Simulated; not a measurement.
The input, for the program:

```yaml
crystal:
  periodic: [false, false, false]
  atoms:
    - {symbol: B, position_ang: [0.000000, 0.000000, -0.167695]}
    - {symbol: H, position_ang: [0.000000, 0.726514, 0.899334]}
    - {symbol: H, position_ang: [0.000000, -0.726514, 0.899334]}
basis:
  gaussian: {orbitals: def2-SVP}
total_charge: 1
magnetization: {spin_polarized: false, initial_magnetization: 2}
correlation: {method: fic_mrcisd_q, electrons: outside_noble_gas, active_space: {window: {electrons: 4, orbitals: 4}, states: [{multiplicity: 3, weights: [1, 1]}], root: 5}}
scf: {lower_state_search: off}
```

```sh
$ dft run in.yaml --threads 1 --pin off --events-out ev --progress --plain --max-ram 2393MiB
```

(1) What does the program do with this input?

Answers

(1) Refused. The input was made wrong on purpose (root beyond the states), so the run isn't a sound calculation of what was asked.
```
Error: the active space averages no state 5, counted from zero
```

The run behind this (3 atoms in its input) lasted 0.03 s of wall time on one thread of Arm Neoverse V1. The host was shared with other jobs. The program was a development build.
